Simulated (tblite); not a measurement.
Species: C4H9OS (doublet state).
Geometry (GFN2-xTB, Å), atoms numbered from 1 in this order:
```
atom  x, y, z in Å
C1    -1.9108   -0.6752    0.2041
C2    -1.2339    0.6874    0.1294
C3     0.2289    0.5543   -0.2890
S4     0.8998    2.2197   -0.6576
O5     0.9388   -0.0857    0.7111
C6     2.2460   -0.4650    0.3520
H7    -1.9136   -1.1573   -0.7714
H8    -2.9394   -0.5600    0.5363
H9    -1.3840   -1.3135    0.9081
H10   -1.2588    1.1699    1.1075
H11   -1.7468    1.3275   -0.5902
H12    0.3103    0.0100   -1.2452
H13    2.6728   -0.9609    1.2205
H14    2.2356   -1.1545   -0.5007
H15    2.8507    0.4112    0.0933
```

Computed values, GFN2-xTB/tblite, gas phase, harmonic and unscaled. Against measured fundamentals such values can be off by several per cent, at times by over 20. One conformer, not necessarily the lowest. Open shells enter through the occupations alone, without spin polarisation, and single modes of such species can be off by tens of per cent.

Harmonic wavenumbers (cm⁻¹): 85.6, 100.0, 171.0, 197.3, 213.2, 260.0, 334.6, 392.5, 475.4, 689.8, 800.4, 919.4, 974.4, 1065.8, 1076.5, 1097.0, 1127.1, 1131.1, 1162.5, 1207.1, 1253.1, 1287.4, 1325.7, 1401.0, 1405.1, 1461.5, 1462.6, 1478.9, 1491.7, 1498.6, 2809.9, 2913.2, 2934.5, 2988.8, 2999.5, 3032.6, 3039.2, 3042.3, 3054.3.

A = 3339, B = 2272, C = 1441 MHz; mass 105.037 u (most abundant isotopes); point group C1, symmetry number 1; spin multiplicity 2.

Question: What is the zero-point energy?

Answer: Half the sum of the wavenumbers: 27180 cm⁻¹ = 325.15 kJ/mol.

Question: What is S at 350 K and 1 bar for an ideal gas of classical rigid rotors and harmonic oscillators?

Answer: Translation 170.24, rotation 118.22, vibration 97.91, spin (R ln 2) 5.76: S = 392.1 J/(mol K).

Question: And Cp and H(350 K) − H(0)?

Answer: Cp = 135.69 J/(mol K), of which vibrations give 102.43 (their classical limit is 39 R = 324.3); H(350 K) − H(0) = 30.07 kJ/mol without the zero-point energy, 18.43 from vibrations.

Question: Which modes carry the vibrational entropy at 350 K?

Answer: 85.6 cm⁻¹: 17.04; 100.0 cm⁻¹: 15.76; 171.0 cm⁻¹: 11.41; 197.3 cm⁻¹: 10.28; 213.2 cm⁻¹: 9.67; 260.0 cm⁻¹: 8.15 J/(mol K); the other 33 give 25.59 together.

Question: What must be added to the electronic energy to get the Gibbs energy at 350 K and 1 bar?

Answer: ZPE + [H(350 K) − H(0)] − T·S = 325.15 + 30.07 − 137.24 = 217.98 kJ/mol.

Hindered rotation and anharmonicity are outside this model. Other conformers, if any are populated, would add a mixing term that is left out. The structure is chiral; the term R ln 2 for an equal mix with its mirror image is left out.

Hardware: one thread of an AMD EPYC 7R43 (shared host). Cost: 0.43 s. This covers the Hessian and the dipole derivatives.
